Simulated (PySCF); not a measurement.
Isomers C₅H₈O:

A. `C1C[C@@H]2O[C@@H]2C1`
B. `C1[C@]2(OC)[C@H]1C2`
C. `C(C(C=C)=O)C`

Spectrum 1. ¹H NMR (400 MHz, computed): δ 3.75 (s, 3H), 2.24 (m, 1H), 1.65 (m, 2H), 0.51 (m, 2H). ¹³C{¹H} NMR (computed): δ 62.2 (CH3), 57.5 (C), 33.4 (CH2), 7.8 (CH).

Spectrum 2. ¹H NMR (400 MHz, computed): δ 3.05 (m, 2H), 1.98 (m, 2H), 1.55 (m, 1H), 1.40 (m, 1H), 1.31 (m, 2H). ¹³C{¹H} NMR (computed): δ 53.7 (CH), 30.6 (CH2), 21.4 (CH2).

Spectrum 3. ¹H NMR (400 MHz, computed): δ 6.97 (m, 1H), 6.61 (m, 1H), 5.99 (m, 1H), 2.48 (q, 2H), 1.16 (t, 3H). ¹³C{¹H} NMR (computed): δ 202.5 (C), 140.6 (CH), 136.9 (CH2), 41.8 (CH2), 9.7 (CH3).

PySCF calculation with shielding tensors at PBE0/pcSseg-1 (GIAO) and geometry: GFN2-xTB; single conformer, isolated molecule, relativity neglected, rapidly exchanging positions averaged.

References, each an isolated molecule treated in the same way: TMS for ¹H (31.72 ppm), ¹³C (186.93 ppm). Where no couplings were computed, multiplicities follow the n + 1 count of equivalent neighbours, and m marks all less simple cases (inequivalent or close neighbours, rings, F or P nearby). Shifts are as computed. Against solution values, carbons near 30 ppm lie about +3 ppm off and those near 130 ppm about +5 ppm. Of 1211 compounds with measured shifts, 218 miss one by over three times the rms of a fit or turn the order of signals round; such compounds aren't used in these exercises.

Q: Match each spectrum to its structure.

A: 1–B, 2–A, 3–C.

- Spectrum 1 (B): 4 ¹³C signals; δC 62.2 is a methyl carbon bonded to O; δC 57.5 is a three-membered-ring carbon.
- Spectrum 2 (A): 3 ¹³C signals; δC 53.7 is an epoxide ring carbon; δC 30.6 is an sp3 CH2 in a ring.
- Spectrum 3 (C): 5 ¹³C signals; δC 202.5 is a ketone carbonyl carbon; δC 140.6 is an α carbon of a C=C–C=O unit.

Timing: 3 timed runs behind this (PBE0/pcSseg-1 NMR shielding; inputs of 14 atoms) took 10 to 13 s of wall time each, on one thread of Arm Neoverse V1 (where recorded). Some hosts were shared with other jobs, which can slow a run.
